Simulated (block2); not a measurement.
# [NO2]+ (SMILES O=[N+]=O) at DMRG/ANO-RCC-MB, part 2 of 2

block2 0.5.4. Earlier steps stand in the parts before.

**3. The triplet: a single-point energy at DMRG/ANO-RCC-MB**

prepare.py

```python
from pyscf import ao2mo, cc, dft, gto, mcscf, mp, scf
from pyscf.tools import fcidump

geom = [
    ("O", (-0.572980, 0.927020, -0.209580)),
    ("N", (-0.000010, -0.000010, -0.000000)),
    ("O", (0.572990, -0.927010, 0.209580)),
]
mol = gto.M(
    atom=geom,
    basis="ano-rcc-mb",
    charge=1,
    spin=2,
    verbose=3,
    max_memory=2000,
)
print("nao: %d" % (mol.nao))
mf = scf.ROHF(mol)
mf.conv_tol = 1e-10
mf.max_cycle = 200
mf.kernel()
if not mf.converged:
    mf = mf.newton().run(mf.mo_coeff, mf.mo_occ)
print("reference energy: %.10f" % (mf.e_tot))
# single-reference ladder for comparison
ref = scf.UHF(mol).run(mf.make_rdm1(), conv_tol=1e-10)
pt = mp.MP2(ref, frozen=3).run()
mycc = cc.CCSD(ref, frozen=3)
mycc.max_cycle = 150
mycc.kernel()
print(f"E(MP2): {pt.e_tot:.10f}")
if mycc.converged:
    print(f"E(CCSD): {mycc.e_tot:.10f}")
    print(f"CCSD(T) total energy: {mycc.e_tot + mycc.ccsd_t():.10f}")
# a few density functionals on the same geometry and basis
ks = dft.UKS(mol, xc="tpssh").set(conv_tol=1e-9, verbose=3).run(mf.make_rdm1())
if ks.converged:
    print("E(TPSSh): %.8f" % (ks.e_tot))
ks = dft.UKS(mol, xc="b3lyp").set(conv_tol=1e-9, verbose=3).run(mf.make_rdm1())
if ks.converged:
    print(f"E(B3LYP): {ks.e_tot:.8f}")
ks = dft.UKS(mol, xc="bhandhlyp").set(conv_tol=1e-9, verbose=3).run(mf.make_rdm1())
if ks.converged:
    print("E(BHLYP): %.8f" % (ks.e_tot))
# rotate to MP2 natural orbitals
occ_no, mo = mcscf.addons.make_natural_orbitals(mp.MP2(mf.to_uhf(), frozen=3).run())
mf.mo_coeff = mo
# write the integrals of the correlated orbitals
cas = mcscf.CASCI(mf, 12, 16)
h1, ecore = cas.get_h1eff()
fcidump.from_integrals("FCIDUMP", h1, cas.get_h2eff(), 12, 16, nuc=ecore, ms=2)
# exact diagonalisation in the same space
ci = mcscf.CASCI(mf, 12, (9, 7))
ci.fix_spin_(ss=2)
ci.fcisolver.conv_tol = 1e-10
ci.fcisolver.max_cycle = 200
ci.kernel()
print(f"E(FCI): {ci.e_tot:.10f}")
```

dmrg.conf

```
sym c1
orbitals FCIDUMP
nelec 16
spin 2
irrep 1
occ 2 2 2 2 2 2 2 1 1 0 0 0
cbias 0.3
schedule
0 75 1E-07 1E-04
2 100 1E-07 1E-05
6 100 1E-08 0.0
end
maxiter 12
sweep_tol 1E-07
fiedler
mem 1g
num_thrds 1
prefix ./tmp
outputlevel 2
```

Run with:

```console
$ python prepare.py && block2main dmrg.conf
```

What it wrote:

```text
$ python prepare.py
nao: 15
converged SCF energy = -203.08056498087
reference energy: -203.0805649809
converged SCF energy = -203.08225864468  <S^2> = 2.0046686  2S+1 = 3.0031108
E(UMP2) = -203.204399119638  E_corr = -0.122140474957991
E(SCS-UMP2) = -203.200744665976  E_corr = -0.118486021296199
E(UCCSD) = -203.2336682179979  E_corr = -0.1514095733183626
E(MP2): -203.2043991196
E(CCSD): -203.2336682180
UCCSD(T) correction = -0.00616199309101388
CCSD(T) total energy: -203.2398302111

WARN: HOMO -0.7164210837096 >= LUMO -0.79198148801948

WARN: HOMO -0.697606585196709 >= LUMO -0.805662511304065

WARN: HOMO -0.711054157351776 >= LUMO -0.800853160693788

WARN: HOMO -0.712264179154595 >= LUMO -0.80254823793182

WARN: HOMO -0.71222278906142 >= LUMO -0.802518275404627

WARN: HOMO -0.712238152145883 >= LUMO -0.802520905344464

WARN: HOMO -0.712240694147357 >= LUMO -0.802521890421071

WARN: HOMO -0.712240551739094 >= LUMO -0.802523573647376

WARN: HOMO -0.712240616415376 >= LUMO -0.802523445783938

converged SCF energy = -204.079635537495  <S^2> = 2.0014554  2S+1 = 3.0009701
E(TPSSh): -204.07963554

WARN: HOMO -0.742327303180537 >= LUMO -0.783211380220662

WARN: HOMO -0.729172356005199 >= LUMO -0.794164389839642

WARN: HOMO -0.738566560588061 >= LUMO -0.791111442199915

WARN: HOMO -0.739406535219178 >= LUMO -0.793032276854583

WARN: HOMO -0.739401354496198 >= LUMO -0.793008355606049

WARN: HOMO -0.739424156671415 >= LUMO -0.79302048006717

WARN: HOMO -0.73942525562 >= LUMO -0.793021514931785

WARN: HOMO -0.739424028925424 >= LUMO -0.793022111143937

WARN: HOMO -0.739424079787788 >= LUMO -0.793022073088355

converged SCF energy = -204.0645393605  <S^2> = 2.0011903  2S+1 = 3.0007934
E(B3LYP): -204.06453936
converged SCF energy = -203.958151350738  <S^2> = 2.0020866  2S+1 = 3.0013907
E(BHLYP): -203.95815135
E(UMP2) = -203.203182522145  E_corr = -0.122617541275874
E(SCS-UMP2) = -203.199645704054  E_corr = -0.119080723184454
CASCI E = -203.250774828936  E(CI) = -77.5087350005355  S^2 = 2.0000000
E(FCI): -203.2507748289

$ block2main dmrg.conf

********************************** INPUT START **********************************
sym                                                             c1
orbitals                                                   FCIDUMP
nelec                                                           16
spin                                                             2
irrep                                                            1
occ                                        2 2 2 2 2 2 2 1 1 0 0 0
cbias                                                          0.3
maxiter                                                         12
sweep_tol                                                    1E-07
fiedler
mem                                                             1g
num_thrds                                                        1
prefix                                                       ./tmp
outputlevel                                                      2
schedule                  Sweep   0-   1 : Mmps =    75 Noise =    0.0001 DavTol =     1e-07
                          Sweep   2-   5 : Mmps =   100 Noise =     1e-05 DavTol =     1e-07
                          Sweep   6-  11 : Mmps =   100 Noise =         0 DavTol =     1e-08
********************************** INPUT END   **********************************

SPIN ADAPTED - REAL DOMAIN - DOUBLE PREC
qc mpo type =  QCTypes.Conventional
 UseMainStack = 0 MinDiskUsage = 1 MinMemUsage = 0 IBuf = 0 OBuf = 0
 FPCompression: prec = 1.00e-16 chunk = 1024
 IMain = 0 B / 66.8 MB DMain = 0 B / 343 MB ISeco = 0 B / 28.6 MB DSeco = 0 B / 515 MB
 OpenMP = 1 TBB = 0 BLIS = 0 MKL = NONE  SeqType = Tasked AlignType = None MKLIntLen = 4
 THREADING = 2 layers : Global | Operator BatchedGEMM
 NUMBER : Global = 1 Operator = 1 Quanta = 0 MKL = 1
 COMPLEX = 1 SINGLE-PREC = 1 KSYMM = 0
using fiedler reorder =  [ 3  7  8 11  2 10  5  1  0  9  6  4]
read integral finished 0.006675468059256673
integral sym error =            0
MinMPOMemUsage =  False
MPS =  CCRRRRRRRRRR 0 2 < N=16 S=1 PG=0 >
GS INIT MPS BOND DIMS =       1     3    10    35    79    89    82    81    80    63    16     4     1
pre-mpo memory usage =  155 MB
build mpo start ...
build mpo finished ... Tread = 0.000 Twrite = 0.000 T = 0.008
simpl mpo start ...
simpl mpo finished ... Tread = 0.000 Twrite = 0.000 T = 0.025
GS MPO BOND DIMS =      17    24    35    50    69    92    69    50    35    24    17     1
build 1pdm mpo 0.06170323817059398
build identity mpo 0.06272583594545722
memory usage =  166 MB
para mpo finished 0.06330226012505591
Environment initialization | Nsites =    12 | Center =     0
 INIT-R <-- Site =    9 ..  Bmem =   280 B Rmem =   280 B T = 0.00
 INIT-R <-- Site =    8 ..  Bmem = 3.29 KB Rmem = 3.29 KB T = 0.00
 INIT-R <-- Site =    7 ..  Bmem = 46.9 KB Rmem = 46.9 KB T = 0.00
 INIT-R <-- Site =    6 ..  Bmem =  731 KB Rmem =  279 KB T = 0.01
 INIT-R <-- Site =    5 ..  Bmem = 4.37 MB Rmem = 1.16 MB T = 0.03
 INIT-R <-- Site =    4 ..  Bmem = 7.23 MB Rmem =  562 KB T = 0.02
 INIT-R <-- Site =    3 ..  Bmem = 5.07 MB Rmem =  403 KB T = 0.02
 INIT-R <-- Site =    2 ..  Bmem = 3.59 MB Rmem =  276 KB T = 0.01
 INIT-R <-- Site =    1 ..  Bmem = 2.41 MB Rmem =  140 KB T = 0.01
 INIT-R <-- Site =    0 ..  Bmem = 1.06 MB Rmem = 8.07 KB T = 0.01
Time init sweep =        0.115 | MaxBmem = 7.23 MB | MaxRmem =  562 KB
 | Tread = 0.000 | Twrite = 0.004 | Tfpread = 0.000 | Tfpwrite = 0.003 | data = 2.67 MB | cpsd = 1.92 MB | Tasync = 0.000

env init finished 0.18028124514967203

[... 3 lines left out ...]
 --> Site =    2-   3 .. Mmps =   35 Ndav =  28 E =   -201.9147269236 Error = 0.00e+00 FLOPS = 1.76e+09 Tdav = 0.08 T = 0.10
[... 2 lines left out ...]
 --> Site =    5-   6 .. Mmps =   75 Ndav =  15 E =   -202.9051092096 Error = 4.31e-07 FLOPS = 2.42e+09 Tdav = 0.31 T = 0.37
[... 2 lines left out ...]
 --> Site =    8-   9 .. Mmps =   75 Ndav =   1 E =   -203.2059334617 Error = 1.41e-08 FLOPS = 1.35e+09 Tdav = 0.00 T = 0.02
[... 11 lines left out ...]
 <-- Site =   10-  11 .. Mmps =    3 Ndav =   1 E =   -203.2059334614 Error = 0.00e+00 FLOPS = 8.42e+08 Tdav = 0.00 T = 0.00
[... 2 lines left out ...]
 <-- Site =    7-   8 .. Mmps =   75 Ndav =   2 E =   -203.2059336658 Error = 6.16e-09 FLOPS = 2.14e+09 Tdav = 0.01 T = 0.03
[... 2 lines left out ...]
 <-- Site =    4-   5 .. Mmps =   75 Ndav =  15 E =   -203.2449551098 Error = 5.38e-05 FLOPS = 3.29e+09 Tdav = 0.49 T = 0.55
[... 2 lines left out ...]
 <-- Site =    1-   2 .. Mmps =   75 Ndav =   1 E =   -203.2482847182 Error = 9.78e-09 FLOPS = 1.15e+09 Tdav = 0.00 T = 0.01
[... 11 lines left out ...]
 --> Site =    1-   2 .. Mmps =   10 Ndav =   1 E =   -203.2482847182 Error = 0.00e+00 FLOPS = 1.16e+09 Tdav = 0.00 T = 0.01
[... 2 lines left out ...]
 --> Site =    4-   5 .. Mmps =  100 Ndav =  11 E =   -203.2497574807 Error = 6.48e-06 FLOPS = 3.75e+09 Tdav = 0.54 T = 0.60
[... 2 lines left out ...]
 --> Site =    7-   8 .. Mmps =  100 Ndav =   4 E =   -203.2506196261 Error = 4.56e-08 FLOPS = 2.63e+09 Tdav = 0.05 T = 0.10
[... 2 lines left out ...]
 --> Site =   10-  11 .. Mmps =   19 Ndav =   1 E =   -203.2506196096 Error = 3.29e-15 FLOPS = 1.02e+09 Tdav = 0.00 T = 0.01
[... 11 lines left out ...]
 <-- Site =    8-   9 .. Mmps =   34 Ndav =   1 E =   -203.2506196096 Error = 0.00e+00 FLOPS = 1.67e+09 Tdav = 0.00 T = 0.02
[... 2 lines left out ...]
 <-- Site =    5-   6 .. Mmps =  100 Ndav =   6 E =   -203.2507415749 Error = 1.47e-05 FLOPS = 3.86e+09 Tdav = 0.60 T = 0.74
[... 2 lines left out ...]
 <-- Site =    2-   3 .. Mmps =  100 Ndav =   1 E =   -203.2506192873 Error = 3.91e-09 FLOPS = 1.95e+09 Tdav = 0.00 T = 0.03
[... 11 lines left out ...]
 --> Site =    0-   1 .. Mmps =    3 Ndav =   1 E =   -203.2506192872 Error = 0.00e+00 FLOPS = 9.43e+08 Tdav = 0.00 T = 0.00
[... 2 lines left out ...]
 --> Site =    3-   4 .. Mmps =  100 Ndav =   2 E =   -203.2506195394 Error = 1.69e-09 FLOPS = 3.00e+09 Tdav = 0.04 T = 0.07
[... 2 lines left out ...]
 --> Site =    6-   7 .. Mmps =  100 Ndav =   4 E =   -203.2506330924 Error = 1.56e-06 FLOPS = 3.58e+09 Tdav = 0.17 T = 0.27
[... 2 lines left out ...]
 --> Site =    9-  10 .. Mmps =  100 Ndav =   1 E =   -203.2506277105 Error = 2.63e-11 FLOPS = 1.32e+09 Tdav = 0.00 T = 0.02
[... 11 lines left out ...]
 <-- Site =    9-  10 .. Mmps =   10 Ndav =   1 E =   -203.2506277105 Error = 0.00e+00 FLOPS = 1.27e+09 Tdav = 0.00 T = 0.01
[... 2 lines left out ...]
 <-- Site =    6-   7 .. Mmps =  100 Ndav =   3 E =   -203.2506331127 Error = 1.95e-07 FLOPS = 3.55e+09 Tdav = 0.13 T = 0.18
 <-- Site =    5-   6 .. Mmps =  100 Ndav =   5 E =   -203.2507454371 Error = 1.48e-05 FLOPS = 3.78e+09 Tdav = 0.51 T = 0.65
 <-- Site =    4-   5 .. Mmps =  100 Ndav =   4 E =   -203.2507068433 Error = 2.41e-05 FLOPS = 3.72e+09 Tdav = 0.29 T = 0.40
 <-- Site =    3-   4 .. Mmps =  100 Ndav =   3 E =   -203.2506200678 Error = 2.18e-07 FLOPS = 2.88e+09 Tdav = 0.06 T = 0.12
 <-- Site =    2-   3 .. Mmps =  100 Ndav =   1 E =   -203.2506198316 Error = 3.88e-09 FLOPS = 1.81e+09 Tdav = 0.00 T = 0.04
 <-- Site =    1-   2 .. Mmps =  100 Ndav =   1 E =   -203.2506198314 Error = 1.53e-11 FLOPS = 1.09e+09 Tdav = 0.00 T = 0.02
 <-- Site =    0-   1 .. Mmps =   19 Ndav =   1 E =   -203.2506198314 Error = 7.08e-16 FLOPS = 8.96e+08 Tdav = 0.00 T = 0.01
[... 8 lines left out ...]
Sweep =    6 | Direction =  forward | Bond dimension =  100 | Noise =  0.00e+00 | Dav threshold =  1.00e-08
 --> Site =    0-   1 .. Mmps =    3 Ndav =   1 E =   -203.2506198314 Error = 0.00e+00 FLOPS = 6.82e+08 Tdav = 0.00 T = 0.00
 --> Site =    1-   2 .. Mmps =   10 Ndav =   2 E =   -203.2506198426 Error = 0.00e+00 FLOPS = 1.23e+09 Tdav = 0.00 T = 0.01
 --> Site =    2-   3 .. Mmps =   32 Ndav =   2 E =   -203.2506198515 Error = 1.05e-14 FLOPS = 1.94e+09 Tdav = 0.01 T = 0.03
 --> Site =    3-   4 .. Mmps =  100 Ndav =   3 E =   -203.2506200954 Error = 2.92e-14 FLOPS = 3.02e+09 Tdav = 0.05 T = 0.08
 --> Site =    4-   5 .. Mmps =  100 Ndav =   6 E =   -203.2507067891 Error = 3.91e-06 FLOPS = 3.85e+09 Tdav = 0.44 T = 0.49
 --> Site =    5-   6 .. Mmps =  100 Ndav =   6 E =   -203.2507505917 Error = 2.56e-05 FLOPS = 3.81e+09 Tdav = 0.58 T = 0.64
 --> Site =    6-   7 .. Mmps =  100 Ndav =   8 E =   -203.2506418915 Error = 7.24e-07 FLOPS = 3.52e+09 Tdav = 0.34 T = 0.41
 --> Site =    7-   8 .. Mmps =   87 Ndav =   2 E =   -203.2506387828 Error = 5.37e-14 FLOPS = 2.55e+09 Tdav = 0.03 T = 0.06
 --> Site =    8-   9 .. Mmps =   37 Ndav =   1 E =   -203.2506387828 Error = 4.59e-14 FLOPS = 1.69e+09 Tdav = 0.00 T = 0.03
 --> Site =    9-  10 .. Mmps =   16 Ndav =   1 E =   -203.2506387828 Error = 5.99e-17 FLOPS = 4.85e+08 Tdav = 0.00 T = 0.01
 --> Site =   10-  11 .. Mmps =    4 Ndav =   1 E =   -203.2506387828 Error = 4.75e-17 FLOPS = 8.93e+07 Tdav = 0.00 T = 0.01
Time elapsed =     11.016 | E =    -203.2507505917 | DE = -5.15e-06 | DW = 2.55966e-05
Time sweep =        1.769 | 5.02 GFLOP/SWP
 | Dmem = 2.05 MB (14%) | Imem = 102 KB (97%) | Hmem = 12.3 MB | Wmem = 149 KB | Pmem = 0 B
 | Tread = 0.008 | Twrite = 0.007 | Tfpread = 0.007 | Tfpwrite = 0.005 | Tmporead = 0.000
 | data = 3.90 MB | cpsd = 2.26 MB | Tasync = 0.000
 | Trot = 0.023 | Tctr = 0.012 | Tint = 0.005 | Tmid = 0.019 | Tdctr = 0.004 | Tdiag = 0.018 | Tinfo = 0.018
 | Teff = 0.176 | Tprt = 0.000 | Teig = 1.464 | Tblk = 1.679 | Tmve = 0.088 | Tdm = 0.001 | Tsplt = 0.008 | Tsvd = 0.000 | Torth = 0.000

Sweep =    7 | Direction = backward | Bond dimension =  100 | Noise =  0.00e+00 | Dav threshold =  1.00e-08
 <-- Site =   10-  11 .. Mmps =    3 Ndav =   1 E =   -203.2506387828 Error = 0.00e+00 FLOPS = 9.42e+07 Tdav = 0.00 T = 0.00
 <-- Site =    9-  10 .. Mmps =   10 Ndav =   1 E =   -203.2506387828 Error = 0.00e+00 FLOPS = 4.72e+08 Tdav = 0.00 T = 0.01
 <-- Site =    8-   9 .. Mmps =   24 Ndav =   1 E =   -203.2506387828 Error = 3.46e-15 FLOPS = 1.70e+09 Tdav = 0.00 T = 0.02
 <-- Site =    7-   8 .. Mmps =   58 Ndav =   1 E =   -203.2506387828 Error = 1.15e-14 FLOPS = 2.26e+09 Tdav = 0.01 T = 0.03
 <-- Site =    6-   7 .. Mmps =  100 Ndav =   4 E =   -203.2506418995 Error = 1.12e-08 FLOPS = 2.70e+09 Tdav = 0.10 T = 0.14
 <-- Site =    5-   6 .. Mmps =  100 Ndav =   9 E =   -203.2507515906 Error = 1.32e-05 FLOPS = 3.69e+09 Tdav = 0.78 T = 0.85
 <-- Site =    4-   5 .. Mmps =  100 Ndav =   5 E =   -203.2507099683 Error = 2.19e-05 FLOPS = 3.88e+09 Tdav = 0.37 T = 0.41
 <-- Site =    3-   4 .. Mmps =  100 Ndav =   4 E =   -203.2506232997 Error = 1.03e-09 FLOPS = 3.00e+09 Tdav = 0.07 T = 0.10
 <-- Site =    2-   3 .. Mmps =   57 Ndav =   1 E =   -203.2506232958 Error = 1.08e-15 FLOPS = 2.02e+09 Tdav = 0.00 T = 0.03
 <-- Site =    1-   2 .. Mmps =   16 Ndav =   1 E =   -203.2506232958 Error = 1.33e-16 FLOPS = 1.04e+09 Tdav = 0.00 T = 0.01
 <-- Site =    0-   1 .. Mmps =    4 Ndav =   1 E =   -203.2506232958 Error = 8.38e-17 FLOPS = 1.22e+08 Tdav = 0.00 T = 0.00
Time elapsed =     12.632 | E =    -203.2507515906 | DE = -9.99e-07 | DW = 2.18936e-05
Time sweep =        1.615 | 4.49 GFLOP/SWP
 | Dmem = 2.09 MB (13%) | Imem = 102 KB (97%) | Hmem = 12.3 MB | Wmem = 148 KB | Pmem = 0 B
 | Tread = 0.006 | Twrite = 0.006 | Tfpread = 0.005 | Tfpwrite = 0.004 | Tmporead = 0.000
 | data = 3.83 MB | cpsd = 2.40 MB | Tasync = 0.000
 | Trot = 0.029 | Tctr = 0.003 | Tint = 0.002 | Tmid = 0.016 | Tdctr = 0.002 | Tdiag = 0.017 | Tinfo = 0.014
 | Teff = 0.171 | Tprt = 0.000 | Teig = 1.336 | Tblk = 1.540 | Tmve = 0.074 | Tdm = 0.001 | Tsplt = 0.007 | Tsvd = 0.000 | Torth = 0.000

Sweep =    8 | Direction =  forward | Bond dimension =  100 | Noise =  0.00e+00 | Dav threshold =  1.00e-08
 --> Site =    0-   1 .. Mmps =    3 Ndav =   1 E =   -203.2506232958 Error = 0.00e+00 FLOPS = 1.10e+08 Tdav = 0.00 T = 0.00
 --> Site =    1-   2 .. Mmps =   10 Ndav =   1 E =   -203.2506232958 Error = 0.00e+00 FLOPS = 1.05e+09 Tdav = 0.00 T = 0.01
 --> Site =    2-   3 .. Mmps =   32 Ndav =   1 E =   -203.2506232958 Error = 0.00e+00 FLOPS = 2.00e+09 Tdav = 0.00 T = 0.02
 --> Site =    3-   4 .. Mmps =  100 Ndav =   2 E =   -203.2506233031 Error = 3.69e-14 FLOPS = 3.01e+09 Tdav = 0.04 T = 0.06
 --> Site =    4-   5 .. Mmps =  100 Ndav =   6 E =   -203.2507099676 Error = 3.91e-06 FLOPS = 3.85e+09 Tdav = 0.44 T = 0.48
 --> Site =    5-   6 .. Mmps =  100 Ndav =   6 E =   -203.2507515942 Error = 2.57e-05 FLOPS = 3.77e+09 Tdav = 0.51 T = 0.57
 --> Site =    6-   7 .. Mmps =  100 Ndav =   8 E =   -203.2506418883 Error = 7.27e-07 FLOPS = 2.79e+09 Tdav = 0.20 T = 0.26
 --> Site =    7-   8 .. Mmps =   84 Ndav =   2 E =   -203.2506387695 Error = 4.28e-15 FLOPS = 2.36e+09 Tdav = 0.02 T = 0.05
 --> Site =    8-   9 .. Mmps =   31 Ndav =   1 E =   -203.2506387695 Error = 1.69e-14 FLOPS = 1.77e+09 Tdav = 0.00 T = 0.02
 --> Site =    9-  10 .. Mmps =   16 Ndav =   1 E =   -203.2506387695 Error = 1.32e-16 FLOPS = 4.64e+08 Tdav = 0.00 T = 0.01
 --> Site =   10-  11 .. Mmps =    4 Ndav =   1 E =   -203.2506387695 Error = 2.13e-17 FLOPS = 1.18e+08 Tdav = 0.00 T = 0.00
Time elapsed =     14.111 | E =    -203.2507515942 | DE = -3.59e-09 | DW = 2.57129e-05
Time sweep =        1.479 | 4.03 GFLOP/SWP
 | Dmem = 2.05 MB (14%) | Imem = 102 KB (97%) | Hmem = 12.3 MB | Wmem = 148 KB | Pmem = 0 B
 | Tread = 0.007 | Twrite = 0.006 | Tfpread = 0.006 | Tfpwrite = 0.004 | Tmporead = 0.000
 | data = 3.85 MB | cpsd = 2.17 MB | Tasync = 0.000
 | Trot = 0.028 | Tctr = 0.007 | Tint = 0.005 | Tmid = 0.018 | Tdctr = 0.003 | Tdiag = 0.016 | Tinfo = 0.017
 | Teff = 0.160 | Tprt = 0.000 | Teig = 1.208 | Tblk = 1.392 | Tmve = 0.086 | Tdm = 0.001 | Tsplt = 0.007 | Tsvd = 0.000 | Torth = 0.000

Final canonical form =  LLLLLLLLLLLC 10
DMRG Energy = -203.250751594167980
```

Run time: 28 s. Hardware: 1 thread of Arm Neoverse V2, shared host; peak memory 0.2 GiB.

**4. What came out**

This closing draws on all 2 parts.

At DMRG/ANO-RCC-MB, 3 core orbitals frozen:

```
                                              quantity          value
                  run 1, DMRG/ANO-RCC-MB: total energy  -203.44499 Eh
run 1, DMRG/ANO-RCC-MB: T1 diagnostic of the CCSD step          0.021
                                 triplet: total energy  -203.25075 Eh
      vertical energy of the triplet above the singlet       5.285 eV
```

What this shows: At this shape the triplet lies 5.29 eV (510 kJ/mol) above the singlet. In a minimal basis such a difference can be off by several eV, whatever the method. The T1 diagnostic (run 1, DMRG/ANO-RCC-MB) of 0.021 is above the customary mark for such species, so a single reference may not serve. The basis (run 1, DMRG/ANO-RCC-MB) was made for a relativistic Hamiltonian, but the run is non-relativistic. The basis (triplet) was made for a relativistic Hamiltonian, but the run is non-relativistic.
